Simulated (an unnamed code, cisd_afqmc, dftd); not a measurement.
System: H₂O, charge 0, singlet. H2O (oxidane, SMILES O).
B3LYP-D3(BJ)/def2-TZVP minimum from the unnamed code:
```
O
H 1 0.9627
H 1 0.9627 2 105.24
```

Property: enthalpy of formation at 298 K (by atomisation, with harmonic B3LYP-D3(BJ) thermal terms and the atoms' measured values of the G2/97 table; no spin-orbit terms), in kcal/mol. Open shells are spin-unrestricted; no spin-orbit coupling. Cores are frozen in correlated methods. Rows without X2C or -DK are non-relativistic. The Monte Carlo rows (phaseless AFQMC, CISD trial, step 0.005/hartree) carry one-sigma bars that omit the constraint's bias. Outlying blocks are dropped, and bars are widened where a walk drifts. Over all cases where full CI ran beside it in this data, AFQMC minus full CI had a median of +0.1 mEh and passed +0.4 mEh in a tenth of the cases. CBS(X,Y): correlation extrapolated as X^-3, Hartree-Fock from the larger set (Q,5: extrapolated as (X+1)exp(-9√X)). A bracket is a step between two methods taken in the basis named. The functionals are non-relativistic, so their misses hold any scalar relativity. '+ core + X2C': CCSD(T) terms for core correlation (cc-pwCVTZ) and scalar relativity (cc-pVTZ-DK). Full CI freezes restricted core orbitals, also for open shells; the composite that ends in it estimates full CI at the basis-set limit. Where a partner has so few electrons that a lower coupled-cluster level is exact, that level stands in.

Measured: -57.8 kcal/mol, -241.8 kJ/mol (Active Thermochemical Tables 1.112 (ions: stationary electron), as tabulated in the package chemicals); atomic spin-orbit terms, which the calculations lack, would raise the computed values.

```tsv
level	program	enthalpy of formation at 298 K (kcal/mol)	error against that value
PBE-D3(BJ)/def2-TZVPD	unnamed code + dftd3	-58.3	-0.5
B3LYP/def2-TZVPD	unnamed code	-54.5	3.3
wB97M-V/def2-TZVPD	unnamed code	-55.6	2.2
CCSD/cc-pVTZ	unnamed code	-47.1	10.7
CCSD/CBS(cc-pVTZ,cc-pVQZ)	unnamed code	-54.1	3.7
CCSD(T)/cc-pVTZ	unnamed code	-50.1	7.7
CCSD(T)/cc-pVQZ	unnamed code	-55.0	2.8
CCSDT(Q)/cc-pVDZ	unnamed code	-34.1	23.7
AFQMC/CISD/cc-pVDZ	cisd_afqmc	-34.2 ± 0.2	23.6
CCSD(T)/CBS(cc-pVQZ,cc-pV5Z) + [AFQMC/CISD - CCSD(T)]/cc-pVTZ + core + X2C	unnamed code + cisd_afqmc	-58.2 ± 0.3	-0.4
CCSD(T)/CBS(cc-pVQZ,cc-pV5Z) + [CCSDTQ - CCSD(T)]/cc-pVTZ + core + X2C	unnamed code	-58.2	-0.4
CCSD(T)/CBS(cc-pVQZ,cc-pV5Z) + [CCSDT(Q) - CCSD(T)]/cc-pV5Z + [FCI - CCSDT(Q)]/cc-pVDZ + core + X2C	unnamed code	-58.2	-0.4
```
